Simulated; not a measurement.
Nudged elastic band run: CH$_{2}$NSi

The input (input.yaml):

```yaml
crystal:
  periodic: [false, false, false]
  atoms:
    - { symbol: "N", position_ang: [-0.393892, 0.426498, -0.280013] }
    - { symbol: C, position_ang: [0.405795, -0.439938, 0.288057] }
    - { symbol: Si, position_ang: [1.445625, -1.565049, 1.027267] }
    - { symbol: H, position_ang: [-1.066239, 0.160941, -1.001133] }
    - { symbol: H, position_ang: [-0.3913, 1.417538, -0.034188] }
magnetization:
  spin_polarized: true
  initial_magnetization: 1
basis:
  gaussian: { orbitals: def2-SVP }
hamiltonian:
  xc: b3lyp
  dispersion: d4
neb:
  order_check: false
  images: 5
  f_tol: 0.03
  max_iterations: 60
  spring: 20.0
  final_atoms:
    - { symbol: "N", position_ang: [-0.53516727, 0.96286671, -0.28630172] }
    - { symbol: C, position_ang: [0.05735221, -0.10805808, 0.02947524] }
    - { symbol: Si, position_ang: [0.99486583, -1.51569447, 0.5994013] }
    - { symbol: H, position_ang: [-0.33080801, -1.10393106, -0.5935677] }
    - { symbol: H, position_ang: [-0.18625377, 1.7648069, 0.25098288] }
  initial_path:
    images:
      - { positions_ang: [[-0.393892, 0.426498, -0.280013], [0.405795, -0.439938, 0.288057], [1.445625, -1.565049, 1.027267], [-1.066239, 0.160941, -1.001133], [-0.3913, 1.417538, -0.034188]] }
      - { positions_ang: [[-0.40189884, 0.53075786, -0.28962255], [0.35988608, -0.39295289, 0.24724879], [1.3671831, -1.57267722, 0.9569832], [-0.94568567, -0.06502574, -0.9255003], [-0.37949567, 1.49988799, 0.01088086]] }
      - { positions_ang: [[-0.40990568, 0.63501772, -0.2992321], [0.31397716, -0.34596778, 0.20644059], [1.28874119, -1.58030544, 0.8866994], [-0.82513233, -0.29099248, -0.8498676], [-0.36769135, 1.58223797, 0.05594971]] }
      - { positions_ang: [[-0.41791251, 0.73927759, -0.30884165], [0.26806824, -0.29898267, 0.16563238], [1.21029929, -1.58793365, 0.8164156], [-0.704579, -0.51695922, -0.77423491], [-0.35588702, 1.66458796, 0.10101857]] }
      - { positions_ang: [[-0.45699743, 0.8138073, -0.30132834], [0.19782957, -0.23534114, 0.12024667], [1.13848814, -1.56385392, 0.7440775], [-0.57998867, -0.7126165, -0.71401251], [-0.2993426, 1.69799427, 0.15100667]] }
      - { positions_ang: [[-0.49608235, 0.888337, -0.29381503], [0.12759089, -0.17169961, 0.07486096], [1.06667698, -1.53977419, 0.6717394], [-0.45539834, -0.90827378, -0.6537901], [-0.24279819, 1.73140058, 0.20099478]] }
      - { positions_ang: [[-0.53516727, 0.96286671, -0.28630172], [0.05735221, -0.10805808, 0.02947524], [0.99486583, -1.51569447, 0.5994013], [-0.33080801, -1.10393106, -0.5935677], [-0.18625377, 1.7648069, 0.25098288]] }
```

Launched with:

```bash
$ dft run input.yaml --threads 1 --pin off --max-ram 2048MiB --backend cpu --events-out ev --progress --plain --runs-dir out
```

Output, in part (warnings, iteration lines, the closing report on the highest movable image, with atoms numbered from 0):

```
NEB end point (image 0): max|allowed force component| = 8.193e-3 eV/Å (the criterion of neb.relax_end_points is 1.000e-2)
NEB end point (image 6): max|allowed force component| = 2.051e-2 eV/Å (the criterion of neb.relax_end_points is 1.000e-2)
NEB iter   1: max|band force component| = 3.259e0 eV/Å  barrier→ = 2.6781 eV  barrier← = 2.3358 eV  Δτ_max = 0.0602 Å  (295 SCF iters)
NEB iter   2: max|band force component| = 1.775e0 eV/Å  barrier→ = 2.5889 eV  barrier← = 2.2465 eV  Δτ_max = 0.2000 Å  (194 SCF iters)
NEB iter   3: max|band force component| = 2.522e0 eV/Å  barrier→ = 2.4550 eV  barrier← = 2.1127 eV  Δτ_max = 0.0969 Å  (202 SCF iters)
NEB iter   4: max|band force component| = 7.997e-1 eV/Å  barrier→ = 2.4538 eV  barrier← = 2.1115 eV  Δτ_max = 0.0312 Å  (192 SCF iters)
NEB iter   5: max|band force component| = 1.338e0 eV/Å  barrier→ = 2.4591 eV  barrier← = 2.1168 eV  CI = image 3  Δτ_max = 0.1142 Å  (193 SCF iters)
NEB iter   6: max|band force component| = 4.305e-1 eV/Å  barrier→ = 2.4907 eV  barrier← = 2.1484 eV  CI = image 3  Δτ_max = 0.0636 Å  (191 SCF iters)
NEB iter   7: max|band force component| = 2.618e-1 eV/Å  barrier→ = 2.4773 eV  barrier← = 2.1350 eV  CI = image 3  Δτ_max = 0.0344 Å  (192 SCF iters)
NEB iter   8: max|band force component| = 1.615e-1 eV/Å  barrier→ = 2.4717 eV  barrier← = 2.1293 eV  CI = image 3  Δτ_max = 0.0221 Å  (194 SCF iters)
NEB iter   9: max|band force component| = 1.213e-1 eV/Å  barrier→ = 2.4674 eV  barrier← = 2.1251 eV  CI = image 3  Δτ_max = 0.0244 Å  (199 SCF iters)
NEB iter  10: max|band force component| = 3.544e-2 eV/Å  barrier→ = 2.4654 eV  barrier← = 2.1231 eV  CI = image 3  Δτ_max = 0.0035 Å  (201 SCF iters)
NEB iter  11: max|band force component| = 2.879e-2 eV/Å  barrier→ = 2.4654 eV  barrier← = 2.1231 eV  CI = image 3  Δτ_max = 0.0000 Å  (395 SCF iters)
Total energy: -10427.92694056 eV, -383.2192467630 hartree
Atom 0 at    -0.299830     0.762365    -0.462558 Å, force     0.002264     0.003385     0.003336 eV/Å
Atom 1 at     0.361641    -0.222002     0.145784 Å, force     0.004334    -0.000104     0.000073 eV/Å
Atom 2 at     1.103204    -1.653764     0.762928 Å, force    -0.001859     0.002113    -0.000422 eV/Å
Atom 3 at    -0.647293    -0.479587    -0.563051 Å, force    -0.003986    -0.003687    -0.001660 eV/Å
Atom 4 at    -0.517732     1.592979     0.116887 Å, force    -0.000753    -0.001706    -0.001327 eV/Å
Dipole moment:    -0.252835     0.205838     0.062868 e Å
```

It converged. Neighbouring images differ by up to 1.3 eV, so the band resolves the path poorly. Another band between the same ends (5 images) ends at a top of the same energy, where a vibrational analysis finds 1 clearly imaginary mode.

Final band (atoms are numbered from 1 in the order of the input):

```tsv
image	path coordinate (Å)	energy (kcal/mol)	N1–H4 (Å)
0	0.00	0.0	1.02
1	0.42	4.1	1.01
2	0.85	26.6	1.04
3	1.27	56.9	1.29
4	1.60	38.7	1.60
5	1.94	16.1	1.86
6	2.27	7.9	2.10
```

Time of the run: 2.1 min on 1 thread of Arm Neoverse V1, with other jobs on the host, peak memory 0.13 GiB.
